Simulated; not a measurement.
Geometry optimisation, RKS PBE-D4/def2-SVP.

input.yaml

```yaml
crystal:
  periodic: [false, false, false]
  atoms:
    - { symbol: O, position_ang: [-0.5484, 0.2284, -1.2205] }
    - { symbol: C, position_ang: [0.548, 0.675, -0.505] }
    - { symbol: S, position_ang: [1.3064, -0.7143, 0.3177] }
    - { symbol: P, position_ang: [-0.077, -1.6422, 1.4926] }
    - { symbol: H, position_ang: [-0.8873, 1.0409, -1.7575] }
    - { symbol: H, position_ang: [0.2556, 1.4469, 0.2305] }
    - { symbol: H, position_ang: [1.2964, 1.1266, -1.194] }
    - { symbol: H, position_ang: [-1.1049, -1.7284, 0.4828] }
    - { symbol: H, position_ang: [-0.7003, -0.4792, 2.1362] }
basis:
  gaussian: { orbitals: def2-SVP }
hamiltonian:
  xc: pbe
  dispersion: d4
relax:
  f_tol: 0.015
  max_steps: 40
```

Run as:

```bash
$ dft run input.yaml --threads 1 --pin off --max-ram 2048MiB --backend cpu --events-out ev --progress --plain --runs-dir out
```

Q: Where does it end, and by what steps?

A: It converged. The force dipped under the threshold on the way, but the program's further checks kept it going. After 25 steps the energy has fallen by 0.392 eV; H5 moved furthest, 1.19 Å.

```json
{"step": "0", "energy less start (eV)": "0.0000", "largest force component (eV/Å)": "2.325", "accepted": "yes"}
{"step": "1", "energy less start (eV)": "-0.1549", "largest force component (eV/Å)": "0.858", "accepted": "yes"}
{"step": "2", "energy less start (eV)": "-0.2511", "largest force component (eV/Å)": "0.456", "accepted": "yes"}
{"step": "3", "energy less start (eV)": "-0.2623", "largest force component (eV/Å)": "0.126", "accepted": "yes"}
{"step": "4", "energy less start (eV)": "-0.2688", "largest force component (eV/Å)": "0.246", "accepted": "yes"}
{"step": "5", "energy less start (eV)": "-0.2756", "largest force component (eV/Å)": "0.278", "accepted": "yes"}
{"step": "6", "energy less start (eV)": "-0.2792", "largest force component (eV/Å)": "0.369", "accepted": "yes"}
{"step": "7", "energy less start (eV)": "-0.2862", "largest force component (eV/Å)": "0.315", "accepted": "yes"}
{"step": "8", "energy less start (eV)": "-0.2468", "largest force component (eV/Å)": "1.552", "accepted": "no"}
{"step": "9", "energy less start (eV)": "-0.2951", "largest force component (eV/Å)": "0.252", "accepted": "yes"}
{"step": "10", "energy less start (eV)": "-0.3041", "largest force component (eV/Å)": "0.232", "accepted": "yes"}
{"step": "11", "energy less start (eV)": "-0.3039", "largest force component (eV/Å)": "1.007", "accepted": "no"}
{"step": "12", "energy less start (eV)": "-0.3114", "largest force component (eV/Å)": "0.328", "accepted": "yes"}
{"step": "13", "energy less start (eV)": "-0.3215", "largest force component (eV/Å)": "0.317", "accepted": "yes"}
{"step": "14", "energy less start (eV)": "-0.3409", "largest force component (eV/Å)": "0.315", "accepted": "yes"}
{"step": "15", "energy less start (eV)": "-0.3637", "largest force component (eV/Å)": "0.248", "accepted": "yes"}
{"step": "16", "energy less start (eV)": "-0.3784", "largest force component (eV/Å)": "0.369", "accepted": "yes"}
{"step": "17", "energy less start (eV)": "-0.3848", "largest force component (eV/Å)": "0.281", "accepted": "yes"}
{"step": "18", "energy less start (eV)": "-0.3868", "largest force component (eV/Å)": "0.429", "accepted": "yes"}
{"step": "19", "energy less start (eV)": "-0.3889", "largest force component (eV/Å)": "0.276", "accepted": "yes"}
{"step": "20", "energy less start (eV)": "-0.3894", "largest force component (eV/Å)": "0.210", "accepted": "yes"}
{"step": "21", "energy less start (eV)": "-0.3918", "largest force component (eV/Å)": "0.042", "accepted": "yes"}
{"step": "22", "energy less start (eV)": "-0.3917", "largest force component (eV/Å)": "0.123", "accepted": "no"}
{"step": "23", "energy less start (eV)": "-0.3922", "largest force component (eV/Å)": "0.012", "accepted": "yes"}
{"step": "24", "energy less start (eV)": "-0.3923", "largest force component (eV/Å)": "0.020", "accepted": "yes"}
{"step": "25", "energy less start (eV)": "-0.3923", "largest force component (eV/Å)": "0.008", "accepted": "yes"}
```

```xyz
9
Properties=species:S:1:pos:R:3
O -0.372 0.474 -1.487
C 0.636 0.749 -0.576
S 1.400 -0.736 0.272
P -0.241 -1.528 1.375
H -1.156 0.178 -0.985
H 0.327 1.447 0.238
H 1.487 1.196 -1.130
H -1.242 -1.529 0.327
H -0.749 -0.297 1.948
```

Whether the end is a true minimum wasn't checked by a vibrational analysis.

The run took 82 s on 1 thread of Arm Neoverse V1 (shared host), peak memory 0.14 GiB.
